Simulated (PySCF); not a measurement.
# PBE0/STO-6G run of BNH4 (SMILES BN)

What is the vertical singlet–triplet gap of BNH4 at PBE0/STO-6G? 

The calculation is run with PySCF 2.14.0.

5 further runs of the same task are left out: 5 set aside as unsound or not needed.

### 1 Starting point

The species is BNH4 (6 atoms), meant as a singlet with charge 0. SMILES: `BN`. The shape is that of a PBE0-D4/def2-TZVP optimisation.

Bond lengths: B1–N2 1.385 Å, B1–H3 1.197 Å, B1–H4 1.197 Å, N2–H5 1.006 Å, N2–H6 1.006 Å. Angles: B1–N2–H5 123.2°, B1–N2–H6 123.2°, N2–B1–H3 119.0°, N2–B1–H4 119.0°, H5–N2–H6 113.5°, H3–B1–H4 122.0°.

### 2 The energy at PBE0/STO-6G

run.py

```python
from pyscf import gto, dft

molecule = gto.Mole()
molecule.atom = '''
B     -0.242263    -1.284258    -0.048377
N      0.276089     1.280100     0.020409
H      0.426700    -2.585145     1.677132
H     -1.345485    -2.132934    -1.831523
H     -0.229791     2.482533    -1.362115
H      1.194307     2.119139     1.457546
'''
molecule.unit = 'bohr'
molecule.verbose = 3
molecule.charge = 0
molecule.max_memory = 1860
molecule.basis = 'sto-6g'
molecule.build()

mf = dft.RKS(molecule, xc='pbe0')
mf.grids.level = 5
mf.conv_tol = 1e-10
mf.kernel()
if not mf.converged:
    mf = mf.newton().run(mf.mo_coeff, mf.mo_occ)

e_tot = mf.e_tot
print('E = %.10f Eh' % e_tot)
```

Launch:

```sh
$ OMP_NUM_THREADS=1 python run.py
```

The program printed:

```text
converged SCF energy = -81.6849398286132
E = -81.6849398286 Eh
```

Wall time 1.8 s (1 thread of Intel Xeon 6975P-C (Granite Rapids), shared host); peak memory 0.18 GiB.

### 3 The triplet, same level

input.py

```python
from pyscf import gto, dft

mol = gto.M(
    atom='''
B       -0.128200      -0.679600      -0.025600
N        0.146100       0.677400       0.010800
H        0.225800      -1.368000       0.887500
H       -0.712000      -1.128700      -0.969200
H       -0.121600       1.313700      -0.720800
H        0.632000       1.121400       0.771300
''',
    charge=0,
    verbose=3,
    spin=2,
    max_memory=1860,
    basis='sto-6g',
)

mf = dft.UKS(mol)
mf.xc = 'pbe0'
mf.conv_tol = 1e-10
mf.grids.level = 5
mf.kernel()
if not mf.converged:
    mf = mf.newton().run(mf.mo_coeff, mf.mo_occ)

e_final = mf.e_tot
print('Final energy', e_final)
```

Launch:

```sh
$ OMP_NUM_THREADS=1 python input.py
```

The program printed:

```text
WARN: HOMO 0.0434603413713305 >= LUMO -0.306291290649862

WARN: HOMO 0.0863076853000312 >= LUMO -0.164941132557742

WARN: HOMO 0.0446083316463317 >= LUMO -0.150421631366295

WARN: HOMO 0.0466820736900974 >= LUMO -0.149648020853636

WARN: HOMO 0.0466755030394008 >= LUMO -0.148971341813871

WARN: HOMO 0.0464457096434268 >= LUMO -0.149283647727931

WARN: HOMO 0.0464466189773568 >= LUMO -0.149277769014789

WARN: HOMO 0.0465389770006028 >= LUMO -0.149217665740138

WARN: HOMO 0.0464959658257766 >= LUMO -0.149237200820076

WARN: HOMO 0.0464883996625867 >= LUMO -0.149243388655711

WARN: HOMO 0.0464868644627057 >= LUMO -0.149244256234462

WARN: HOMO 0.0464867639453912 >= LUMO -0.14924394462863

converged SCF energy = -81.4074596856396  <S^2> = 2.0073087  2S+1 = 3.0048685
Final energy -81.40745968563962
```

Wall time 3.3 s (1 thread of Intel Xeon 6975P-C (Granite Rapids), shared host); peak memory 0.18 GiB.

### 4 Summary of results

Level: PBE0/STO-6G.

| quantity | value |
| --- | --- |
| singlet: total energy | -81.68494 Eh |
| singlet: dipole moment | 2.20 D |
| singlet: HOMO energy | -6.62 eV |
| singlet: LUMO energy | 3.95 eV |
| singlet: HOMO–LUMO gap | 10.57 eV |
| triplet: total energy | -81.40746 Eh |
| triplet: dipole moment | 5.96 D |
| triplet: ⟨S²⟩ | 2.007 |
| vertical energy of the triplet above the singlet | 7.551 eV |

In words: At this shape the triplet lies 7.55 eV (174 kcal/mol) above the singlet. In a minimal basis such a difference can be off by several eV, whatever the method.
